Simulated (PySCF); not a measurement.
Ground-state electric properties of a mixed set of molecules.

All values: PBE0/def2-SVPD (PySCF) at PBE0-D3(BJ)/def2-SVP geometries, gas phase, one conformer each. Core orbitals are frozen in the response; Δα² is half the sum of the squared differences of the principal polarisabilities. Atoms past krypton carry effective core potentials. The calculation is non-relativistic apart from the core potentials, for germanium too.

(1) Rank by mean static polarisability, lowest first.
A. `NC(=S)CF`
B. `C(C(C)C)#N`
C. `C=C=CCN`
D. `[CH3][Ge]([CH3])([CH3])[c]1ccccc1`
E. `O=[Te](F)F`
F. `C[N+](C)([AlH3-])CC(F)F`

(2) Rank by polarisability anisotropy Δα, lowest first.
A. `[NH2:1][C:2](=[S:3])[CH2:4][F:5]` with N1–C2–C4–F5 0°
B. `[CH3:1][N+:2]([CH3:3])([AlH3-:4])[CH2:5][CH:6]([F:7])[F:8]` with C1–N2–C5–C6 -175°, N2–C5–C6–F7 173°
C. TeOF2, `O=[Te](F)F`
D. `[CH2:1]=[C:2]=[CH:3][CH2:4][NH2:5]` with C2–C3–C4–N5 -115°, C3–C4–N5–H 56° and -60°
E. `[CH3][Ge]([CH3])([CH3])[c]1ccccc1` (GePhMe3)
F. isobutyronitrile, `CC(C)C#N`

(3) Rank by HOMO–LUMO gap, lowest first.
A. `C(C#N)(C)C`
B. `C=C=CCN`
C. `[CH3][Ge]([CH3])([CH3])[c]1ccccc1`
D. `O=[Te](F)F`
E. `NC(=S)CF`
F. `C[N+](C)([AlH3-])CC(F)F`

## Answers

(1) E (5.93 Å³), B (7.83 Å³), A (8.70 Å³), C (9.39 Å³), F (13.58 Å³), D (20.00 Å³).

(2) B (1.15 Å³), C (1.43 Å³), F (2.39 Å³), A (4.30 Å³), D (6.78 Å³), E (7.86 Å³).

(3) E (5.28 eV), D (6.35 eV), C (6.75 eV), B (7.01 eV), F (7.77 eV), A (9.51 eV).

All values together:

```tsv
SMILES	formula	μ (D)	HOMO (eV)	LUMO (eV)	α (Å³)	Δα (Å³)	electrons	α per electron (Å³)	ΔSCF removal energy (eV)
C[N+](C)([AlH3-])CC(F)F	C4H12AlF2N	4.16	-7.64	0.13	13.58	1.15	74	0.184	9.80
CC(C)C#N	C4H7N	4.16	-9.25	0.25	7.83	2.39	38	0.206	11.53
C=C=CCN	C4H7N	1.05	-6.90	0.11	9.39	6.78	38	0.247	8.90
NC(=S)CF	C2H4FNS	2.98	-6.51	-1.23	8.70	4.30	48	0.181	8.73
O=[Te](F)F	F2OTe	4.09	-9.43	-3.08	5.93	1.43	78	0.076	–
[CH3][Ge]([CH3])([CH3])[c]1ccccc1	C9H14Ge	0.19	-7.13	-0.38	20.00	7.86	100	0.200	–
C1=CCNC1	C4H7N	1.19	-6.55	0.40	7.98	2.70	38	0.210	8.72
```

Conformers: `[CH3:1][N+:2]([CH3:3])([AlH3-:4])[CH2:5][CH:6]([F:7])[F:8]` with C1–N2–C5–C6 -175°, N2–C5–C6–F7 173°; `[CH2:1]=[C:2]=[CH:3][CH2:4][NH2:5]` with C2–C3–C4–N5 -115°, C3–C4–N5–H 56° and -60°; `[NH2:1][C:2](=[S:3])[CH2:4][F:5]` with N1–C2–C4–F5 0°; `[CH3][Ge]([CH3])([CH3])[c]1ccccc1`; `[CH:1]1=[CH:2][CH2:3][NH:4][CH2:5]1` with C1–C2–C3–N4 -11°, C2–C3–N4–C5 18°, C3–N4–C5–C1 -18°, C2–C1–C5–N4 11°.

A dash marks a removal energy that wasn't run or isn't settled.

**Question.** By how much does the ΔSCF value exceed −ε(HOMO) over the species that have both?

**Answer.** By 2.00 to 2.28 eV, 2.16 eV on average, over 5 species.

Time and hardware: 7 timed runs behind this (TDDFT PBE0/def2-SVPD; inputs of 4 to 24 atoms) took 7 s to 7.6 min of wall time each (median 76 s), on one thread of various Arm Neoverse and Intel Xeon processors (where recorded). Some hosts were shared, so the times are rough.
